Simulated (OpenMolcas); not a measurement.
# NH+ (SMILES [NH+]), step by step

Wanted: a series of 9 runs (ROHF/6-31G**, CASSCF(5,5)/6-31G**, CASPT2(5,5)/6-31G**, CASPT2[IPEA 0](5,5)/6-31G**, SC-NEVPT2(5,5)/6-31G**, PC-NEVPT2(5,5)/6-31G**, MC-PDFT[tPBE](5,5)/6-31G**, MRCI(5,5)/6-31G**, and more) of NH+. 

The calculation is run with OpenMolcas 26.06.

## (1) The structure to begin with

NH+ has 2 atoms, charge +1, and is taken as a doublet. SMILES: `[NH+]`. The N1–H2 distance was set to 2.732 Å, away from the relaxed value.

## (2) A single-point energy at ROHF/6-31G(d,p) (spherical functions) (run 1)

Contents of step1.inp:

```
>>> EXPORT MOLCAS_PRINT=2

&GATEWAY
 BasLib=$CurrDir
 Coord
 2
 angstrom
 N        0.000000       0.000000      -1.638950
 H        0.000000       0.000000       1.092650
 Basis=6-31Gss
 Group=NoSym

&SEWARD

&SCF
 UHF
 Charge=1
 Spin=2
 PrOrbitals=1 1

&RASSCF
 FileOrb=$Project.UnaOrb
 Spin=2
 Nactel=1 0 0
 Inactive=3
 Ras2=1
 OutOrbitals=Canonical
 OrbListing=Nothing
```

The basis set 6-31G** is read from a file made from the Basis Set Exchange's data (not shown).

Started as:

```console
export MOLCAS_MEM=1860
pymolcas step1.inp > step1.log
```

The program printed:

```text
--- Start Module: gateway ---
[...]
--- Stop Module: gateway /rc=_RC_ALL_IS_WELL_ ---
[...]
      Basis functions           19
[...]
--- Start Module: scf ---
[...]
       Convergence after  19 Iterations
[...]
::    Total SCF energy                                -54.3730796689
[...]
      Total spin, S                                     0.9036040627
[...]
--- Stop Module: scf /rc=_RC_ALL_IS_WELL_ ---
--- Start Module: rasscf ---
[...]
      Number of active orbitals                  1
[...]
      Spin quantum number                      0.5
[...]
      Active orbitals                            1
[...]
      Number of CSFs                             1
[...]
      Number of root(s) required                 1
[...]
      Convergence after 11 iterations
[...]
      printout of CI-coefficients larger than  0.05 for root  1
      energy=     -54.282655
      conf/sym  1     Coeff  Weight
             1  u   1.00000 1.00000
      Natural orbitals and occupation numbers for root  1
      sym 1:   1.000000
      ************************************************************************************************************************
      *                                                    Final results                                                     *
[...]
::    RASSCF root number  1 Total energy:    -54.28265463
[...]
      Total electronic charge=    7.000000
      Total            charge=    1.000000
[...]
      Dipole Moment (debye):
      Origin of the operator (angstrom)=    0.0000    0.0000   -1.4556
                   X=  7.4316E-14               Y= -2.3884E-13               Z=  8.8821E+00           Total=  8.8821E+00
      Center of Charge (angstrom)
[...]
--- Stop Module: rasscf /rc=_RC_ALL_IS_WELL_ ---
[...]
```

Wall time 1.7 s (1 thread of Intel Xeon 6975P-C (Granite Rapids), shared host); peak memory 0.37 GiB.

## (3) The energy at CASSCF(5,5)/6-31G(d,p) (spherical functions) (run 2)

Contents of step2.inp:

```
&GATEWAY
 BASLIB = $CurrDir
 COORD
 2
 angstrom
 N        0.000000       0.000000      -1.638950
 H        0.000000       0.000000       1.092650
 BASIS = 6-31Gss
 GROUP = NoSym

&SEWARD

&RASSCF
 FILEORB = $CurrDir/step1.RasOrb
 SPIN = 2
 NACTEL = 5 0 0
 INACTIVE = 1
 RAS2 = 5
 ORBLISTING = Nothing
```

The basis set 6-31G** is read from a file made from the Basis Set Exchange's data (not shown).

Started as:

```console
export MOLCAS_MEM=1860
pymolcas step2.inp > step2.log
```

The program printed:

```text
--- Start Module: gateway ---
[...]
--- Stop Module: gateway /rc=_RC_ALL_IS_WELL_ ---
--- Start Module: seward ---
[...]
      Basis functions           19
--- Stop Module: seward /rc=_RC_ALL_IS_WELL_ ---
--- Start Module: rasscf ---
[...]
      Number of active orbitals                  5
[...]
      Spin quantum number                      0.5
[...]
      Active orbitals                            5
[...]
      Number of CSFs                            75
[...]
      Number of root(s) required                 1
[...]
      Convergence after 12 iterations
[...]
      printout of CI-coefficients larger than  0.05 for root  1
      energy=     -54.392805
      conf/sym  11111     Coeff  Weight
             1  22u00  -0.74409 0.55366
             6  2udu0  -0.37362 0.13959
            16  2uud0  -0.21507 0.04626
            30  20u20  -0.49025 0.24035
            41  02u02  -0.10397 0.01081
            63  0udu2  -0.05163 0.00267
[...]
      Natural orbitals and occupation numbers for root  1
      sym 1:   1.960468   1.318881   1.000000   0.680460   0.040192
      ************************************************************************************************************************
      *                                                    Final results                                                     *
[...]
::    RASSCF root number  1 Total energy:    -54.39280532
[...]
      Total electronic charge=    7.000000
      Total            charge=    1.000000
[...]
      Dipole Moment (debye):
      Origin of the operator (angstrom)=    0.0000    0.0000   -1.4556
                   X= -5.0330E-13               Y=  6.5451E-13               Z= -5.5884E-02           Total=  5.5884E-02
      Center of Charge (angstrom)
[...]
--- Stop Module: rasscf /rc=_RC_ALL_IS_WELL_ ---
[...]
```

Run time: 1.3 s. Hardware: 1 thread of Intel Xeon 6975P-C (Granite Rapids), shared host; peak memory 0.37 GiB.

Runs 3 to 8 aren't shown in full; the table further down has their settings and results.

## (4) A single-point energy at MRACPF(5,5)/6-31G(d,p) (spherical functions) (run 9)

Contents of step9.input:

```
&GATEWAY
  BasLib
  $CurrDir
  Coord
  2
  angstrom
  N        0.000000       0.000000      -1.638950
  H        0.000000       0.000000       1.092650
  Basis
  6-31Gss
  Group
  NoSym

&SEWARD

&RASSCF
  FileOrb
  $CurrDir/step2.RasOrb
  Spin
  2
  Nactel
  5 0 0
  Inactive
  1
  Ras2
  5
  OrbListing
  Nothing

&MOTRA
  LumOrb
  Frozen
  1

&GUGA
  Electrons
  5
  Spin
  2
  Inactive
  0
  Active
  5
  CIAll
  1

&MRCI
  ACPF
```

The basis set 6-31G** is read from a file made from the Basis Set Exchange's data (not shown).

Started as:

```console
export MOLCAS_MEM=1860
pymolcas step9.input > step9.log
```

The program printed:

```text
--- Start Module: gateway ---
[...]
--- Stop Module: gateway /rc=_RC_ALL_IS_WELL_ ---
[...]
      Basis functions           19
[...]
      Number of active orbitals                  5
[...]
      Spin quantum number                      0.5
[...]
      Active orbitals                            5
[...]
      Number of CSFs                            75
[...]
      Number of root(s) required                 1
[...]
      Convergence after  4 iterations
[...]
      printout of CI-coefficients larger than  0.05 for root  1
      energy=     -54.392805
      conf/sym  11111     Coeff  Weight
             1  22u00  -0.74409 0.55366
             6  2udu0  -0.37362 0.13959
            16  2uud0  -0.21507 0.04626
            30  20u20  -0.49025 0.24035
            41  02u02  -0.10397 0.01081
            63  0udu2  -0.05163 0.00267
[...]
      Natural orbitals and occupation numbers for root  1
      sym 1:   1.960468   1.318880   1.000000   0.680460   0.040192
      ************************************************************************************************************************
      *                                                    Final results                                                     *
[...]
::    RASSCF root number  1 Total energy:    -54.39280532
[...]
      Dipole Moment (debye):
      Origin of the operator (angstrom)=    0.0000    0.0000   -1.4556
                   X= -6.2716E-14               Y=  3.5156E-13               Z= -5.5887E-02           Total=  5.5887E-02
      Center of Charge (angstrom)
[...]
      *** WARNING: Default frozen orbitals is overwritten by user input.
      *** Default values:   1
[...]
--- Start Module: guga ---
[...]
--- Stop Module: guga /rc=_RC_ALL_IS_WELL_ ---
--- Start Module: mrci ---
[...]
       USE THE DEFAULT ACPF G-VALUE GFAC=  0.40000000000000002
[...]
    MR ACPF CALCULATION.
[...]
            REFERENCE CI ENERGY:   -54.39280532
[...]
        ACPF CORRELATION ENERGY:    -0.06350542
                    ACPF ENERGY:   -54.45631074
[...]
      Total electronic charge=    7.000000
      Total            charge=    1.000000
[...]
  ACPF State   1     Total energy:    -54.45631074
[...]
--- Stop Module: mrci /rc=_RC_ALL_IS_WELL_ ---
[...]
```

Wall time 1.3 s (1 thread of Intel Xeon 6975P-C (Granite Rapids), shared host); peak memory 0.37 GiB.

## (5) The series

```csv
run,level,active rule,inactive,energy (Eh),wall time
1,ROHF/6-31G** (spherical functions),–,–,-54.282655,1.7 s
2,"CASSCF(5,5)/6-31G** (spherical functions)",full valence,1,-54.392805,1.3 s
3,"CASPT2(5,5)/6-31G** (spherical functions)",full valence,1,-54.444067,1.1 s
4,"CASPT2[IPEA 0](5,5)/6-31G** (spherical functions)",full valence,1,-54.447975,1.2 s
5,"SC-NEVPT2(5,5)/6-31G** (spherical functions)",full valence,1,-54.442226,1.2 s
6,"PC-NEVPT2(5,5)/6-31G** (spherical functions)",full valence,1,-54.442642,1.2 s
7,"MC-PDFT[tPBE](5,5)/6-31G** (spherical functions)",full valence,1,-54.486223,1.3 s
8,"MRCI(5,5)/6-31G** (spherical functions)",full valence,1,-54.455381,1.3 s
9,"MRACPF(5,5)/6-31G** (spherical functions)",full valence,1,-54.456311,1.3 s
```

## (6) Outcome

| quantity | value |
| --- | --- |
| run 9, MRACPF(5,5)/6-31G**: total energy | -54.45631 Eh |

Below the ROHF energy at the same shape and in the same basis (6-31G**): CASSCF(5,5) -110.2 mEh; CASPT2(5,5) -161.4 mEh; CASPT2[IPEA 0](5,5) -165.3 mEh; SC-NEVPT2(5,5) -159.6 mEh; PC-NEVPT2(5,5) -160.0 mEh; MRCI(5,5) -172.7 mEh. Active-space methods hold only the correlation inside their space unless a perturbation or CI step follows. All runs together took 12 s, the longest 1.7 s.
